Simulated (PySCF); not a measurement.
Gas-phase reaction: 3 SiHF₃ + O₃ = 3 SiF₃OH

Method: PySCF energies plus ideal-gas RRHO corrections (1 bar). † marks an energy on the PBE0/def2-TZVP geometry and frequencies; other levels use their own. CCSD(T) freezes the core. 6-31G* has spherical d functions here. All species are closed-shell singlets. B3LYP is the form with VWN-RPA correlation. SiF₃OH: computed as isolated molecules; such fragments, hydroxides, amides, oligomers or adducts are transient or little studied in the gas. CCSD(T) isn't extrapolated to the basis-set limit; its ΔH°(298 K) is -1096.3 kJ in def2-SVP and -1181.1 kJ in def2-TZVPP. The harmonic model lacks anharmonicity and excited electronic states, which grow with temperature; levels with a mode under 35 cm⁻¹ are left out. Strong static correlation: O₃. Internal rotation in SiF₃OH is treated as a harmonic vibration of one conformer, which makes the entropy rough. Warning, large T1 diagnostic: O₃ (CCSD(T)/def2-SVP†).

| level | ΔE electronic, kJ | ΔH°(298 K), kJ | ΔS°(298 K), J/K | ΔG°(1800 K), kJ |
|---|---|---|---|---|
| B3LYP/def2-TZVP† | -1163 | -1137 | -122 | -951 |
| CCSD(T)/def2-SVP† | -1122 | -1096 | -122 | -911 |
| HF/6-31G* | -1296 | -1275 | -114 | -1110 |
| HF/def2-TZVP† | -1380 | -1354 | -122 | -1169 |
| PBE/def2-SVP | -1022 | -997 | -116 | -822 |
| PBE/def2-TZVP† | -1075 | -1050 | -122 | -864 |
| PBE0/def2-SVP† | -1139 | -1114 | -122 | -928 |
| ωB97M-V/def2-TZVP† | -1223 | -1198 | -122 | -1012 |
ΔH° is lowest at HF/def2-TZVP† and highest at PBE/def2-SVP. No reference value is set beside these.
